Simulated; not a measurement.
Molecule: PO, net charge 0, doublet state. SMILES: O=[P]
Structure (B3LYP-D3(BJ)/def2-TZVP minimum search):
```xyz
2

P      0.0000     0.0000    -0.5147
O      0.0000     0.0000     0.9651
```
Charge 0, spin multiplicity 2.

Wanted: enthalpy of formation at 298 K, in kcal/mol. Set-up: spin-orbit terms left out; open shells spin-unrestricted; non-relativistic; 6-31G* and kin with 6d, 5d where marked. First-principles rows: single points at B3LYP-D3(BJ) geometries, with unscaled harmonic terms from B3LYP/6-31G* at its own minima, enthalpies of formation by atomisation with measured atoms.

| species | coefficient | E at B3LYP/6-31G*, Eh | E at PBE/def2-TZVPD, Eh | H(298 K) - E, kcal/mol |
|---|---|---|---|---|
| O=[P] | +1 | -416.53016 | -416.35808 | 3.84 |
| O atom | -1 | -75.06062 | -75.01069 | - |
| P atom | -1 | -341.25809 | -341.10318 | - |

The atoms take no thermal term, since their enthalpies of formation at 0 K are used: the result is the sum of coefficient times E, plus the molecule's thermal term, plus number times (enthalpy of formation minus H(298) - H(0)) over the atoms. Measured values of the atoms (G2/97 table in ASE), kcal/mol:

```
atom  number  enthalpy of formation of the gas at 0 K  H(298) - H(0) of the element's standard state
----  ------  ---------------------------------------  ---------------------------------------------
O          1                                    58.99                                           1.04
P          1                                    75.42                                           1.28
```

 1 Eh = 627.5095 kcal/mol.

Compute it at each level from the table.


- B3LYP/6-31G*: the sum of coefficient times E is -0.21145 Eh, or -132.69 kcal/mol; the thermal terms add 3.84; the atoms' measured terms add 132.09. Result: 3.2 kcal/mol.
- PBE/def2-TZVPD: the sum of coefficient times E is -0.24421 Eh, or -153.24 kcal/mol; the thermal terms add 3.84; the atoms' measured terms add 132.09. Result: -17.3 kcal/mol.
